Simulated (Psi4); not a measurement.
# [HF2]− (SMILES F[H-]F) at PBE0/cc-pVTZ

What is the vertical ionisation energy of [HF2]− at PBE0/cc-pVTZ? 

The calculation is run with Psi4 1.11.

## (1) The structure to begin with

[HF2]−: 3 atoms, total charge -1, spin state singlet. As SMILES, `F[H-]F`. The coordinates come from a PBE0-D4/def2-TZVPD relaxation.

A long bond or contact: F1–H2 1.143 Å.

## (2) Energy and forces at PBE0/cc-pVTZ

run.py reads:

```python
import numpy as np
from ase.calculators.psi4 import Psi4
from ase import Atoms

a = Atoms(['F', 'H', 'F'], positions=[
    [-0.973200, 0.344400, -0.491000],
    [0.000000, 0.000000, 0.000000],
    [0.973200, -0.344400, 0.491000],
])
calc = Psi4(atoms=a, method='pbe0', basis='cc-pVTZ', memory='1600MB', num_threads=1, charge=-1, multiplicity=1, label='calc')
calc.psi4.set_options({'puream': True, 'e_convergence': 1e-09, 'd_convergence': 1e-08, 'scf_type': 'pk', 'dft_radial_points': 99, 'dft_spherical_points': 590})
a.calc = calc

forces = a.get_forces()
print(f'energy: {a.get_potential_energy():.6f} eV')
print('forces / eV A^-1')
print(np.round(forces, 5))
```

The run is started by

```console
$ python run.py
```

calc.dat:

```text
[...]
  Running in c1 symmetry.
[...]
  Nuclear repulsion =   27.080125616906727
[...]
  Multiplicity = 1
[...]
  Nalpha       = 10
  Nbeta        = 10
[...]
    Number of basis functions: 74
[...]
   @RKS iter   1:  -200.08266284992050   -4.67720e-01   9.40637e-03 ADIIS/DIIS
[...]
   @RKS iter   8:  -200.22630171804678   -3.75167e-12   7.92267e-10 DIIS
[...]
    Orbital Energies [Eh]
    ---------------------
    Doubly Occupied:
       1A    -24.388456     2A    -24.388449     3A     -0.859800
       4A     -0.814685     5A     -0.228780     6A     -0.093230
       7A     -0.093230     8A     -0.069951     9A     -0.069951
      10A     -0.067302
[...]
  @RKS Final Energy:  -200.22630171804678
   => Energetics <=
    Nuclear Repulsion Energy =             27.0801256169067273
    One-Electron Energy =                -340.9097076340298713
    Two-Electron Energy =                 129.8394555109208284
    DFT Exchange-Correlation Energy =     -16.2361752118444969
    Empirical Dispersion Energy =           0.0000000000000000
    VV10 Nonlocal Energy =                  0.0000000000000000
    Total Energy =                       -200.2263017180467841
[...]
 Multipole Moments:
 ------------------------------------------------------------------------------------
     Multipole            Electronic (a.u.)      Nuclear  (a.u.)        Total (a.u.)
 ------------------------------------------------------------------------------------
 L = 1.  Multiply by 2.5417464519 to convert [e a0] to [Debye]
 Dipole X            :          0.0000000            0.0000000            0.0000000
 Dipole Y            :         -0.0000000            0.0000000           -0.0000000
 Dipole Z            :          0.0000000            0.0000000            0.0000000
 Magnitude           :                                                    0.0000000
[...]
  -Total Gradient:
     Atom            X                  Y                   Z
    ------   -----------------  -----------------  -----------------
       1       -0.000861075151     0.000304720799    -0.000434430640
       2       -0.000000000000    -0.000000000000     0.000000000000
       3        0.000861075151    -0.000304720799     0.000434430640
[...]
```

On the terminal:

```text
energy: -5448.435188 eV
forces / eV A^-1
[[ 0.04428 -0.01567  0.02234]
 [ 0.       0.      -0.     ]
 [-0.04428  0.01567 -0.02234]]
```

Run time: 6.3 s. Hardware: 1 thread of Intel Xeon 6975P-C (Granite Rapids), shared host; peak memory 0.61 GiB.

## (3) Doublet neutral HF2: a single-point energy at UPBE0/cc-pVTZ

job.in reads:

```
memory 1600 mb

molecule geom {
  0 2
  F     -0.973200     0.344400    -0.491000
  H      0.000000     0.000000     0.000000
  F      0.973200    -0.344400     0.491000
  symmetry c1
  no_reorient
  no_com
}

set basis cc-pVTZ
set reference uks
set puream true
set e_convergence 1e-09
set d_convergence 1e-08
set scf_type pk
set dft_radial_points 99
set dft_spherical_points 590
set maxiter 200

energy_value, wavefunction = energy("pbe0", return_wfn=True)
oeprop(wavefunction, "DIPOLE", "MULLIKEN_CHARGES", "WIBERG_LOWDIN_INDICES")
```

The run is started by

```console
$ psi4 -n 1 job.in job.out
```

job.out:

```text
[...]
  Running in c1 symmetry.
[...]
  Nuclear repulsion =   27.080125616906727
[...]
  Multiplicity = 2
[...]
  Nalpha       = 10
  Nbeta        = 9
[...]
    Number of basis functions: 74
[...]
   @UKS iter   1:  -200.01144229570968   -3.96499e-01   3.64671e-03 ADIIS/DIIS
[...]
   @UKS iter   9:  -200.03243579652528   -3.32534e-12   3.82327e-09 DIIS
[...]
   @S^2 Observed:                7.547596359E-01
[...]
    Orbital Energies [Eh]
    ---------------------
    Alpha Occupied:
       1A    -24.837084     2A    -24.837076     3A     -1.281282
       4A     -1.240237     5A     -0.621474     6A     -0.535343
       7A     -0.517766     8A     -0.487832     9A     -0.471411
      10A     -0.468416
    Alpha Virtual:
      11A      0.103598    12A      0.365190    13A      0.568300
      14A      0.588544    15A      0.664487    16A      0.670450
      17A      0.750466    18A      0.773200    19A      0.817542
      20A      0.830936    21A      1.069655    22A      1.533375
      23A      1.708206    24A      1.862134    25A      1.867086
[...]
  @UKS Final Energy:  -200.03243579652528
   => Energetics <=
    Nuclear Repulsion Energy =             27.0801256169067273
    One-Electron Energy =                -333.1530589550617378
    Two-Electron Energy =                 121.9354328608108915
    DFT Exchange-Correlation Energy =     -15.8949353191811902
    Empirical Dispersion Energy =           0.0000000000000000
    VV10 Nonlocal Energy =                  0.0000000000000000
    Total Energy =                       -200.0324357965253057
[...]
 Multipole Moments:
 ------------------------------------------------------------------------------------
     Multipole            Electronic (a.u.)      Nuclear  (a.u.)        Total (a.u.)
 ------------------------------------------------------------------------------------
 L = 1.  Multiply by 2.5417464519 to convert [e a0] to [Debye]
 Dipole X            :          0.0000001            0.0000000            0.0000001
 Dipole Y            :         -0.0000000            0.0000000           -0.0000000
 Dipole Z            :          0.0000001            0.0000000            0.0000001
 Magnitude           :                                                    0.0000001
[...]
  Mulliken Charges: (a.u.)
   Center  Symbol    Alpha    Beta     Spin     Total
       1     F     4.84382  4.32985  0.51398 -0.17367
       2     H     0.31235  0.34031 -0.02796  0.34734
       3     F     4.84382  4.32985  0.51398 -0.17367
   Total alpha = 10.00000, Total beta =  9.00000, Total charge =  0.00000
  Wiberg Bond Indices using Orthogonal Lowdin Orbitals:
  Total Bond Index:
  Irrep: 1 Size: 3 x 3
[...]
```

Run time: 6 s. Hardware: 1 thread of Intel Xeon 6975P-C (Granite Rapids), shared host; peak memory 0.6 GiB.

## (4) What came out

At PBE0/cc-pVTZ:

```
                                                             quantity          value
                                         singlet [HF2]−: total energy  -200.22630 Eh
                                          singlet [HF2]−: HOMO energy       -1.83 eV
                                          singlet [HF2]−: LUMO energy       10.54 eV
singlet [HF2]−: HOMO–LUMO gap (to an unbound level, set by the basis)       12.38 eV
                             singlet [HF2]−: largest force on an atom     0.052 eV/Å
                                    doublet neutral HF2: total energy  -200.03244 Eh
                                   doublet neutral HF2: dipole moment         0.00 D
              doublet neutral HF2: HOMO energy (highest over α and β)      -10.83 eV
               doublet neutral HF2: LUMO energy (lowest over α and β)       -8.65 eV
                                            doublet neutral HF2: ⟨S²⟩          0.755
                  vertical ionisation energy (to the doublet neutral)       5.275 eV
```

In words: Removing an electron at fixed nuclei costs 5.28 eV (122 kcal/mol). The negative HOMO energy of the first species, 1.83 eV, lies 3.44 eV below that difference.
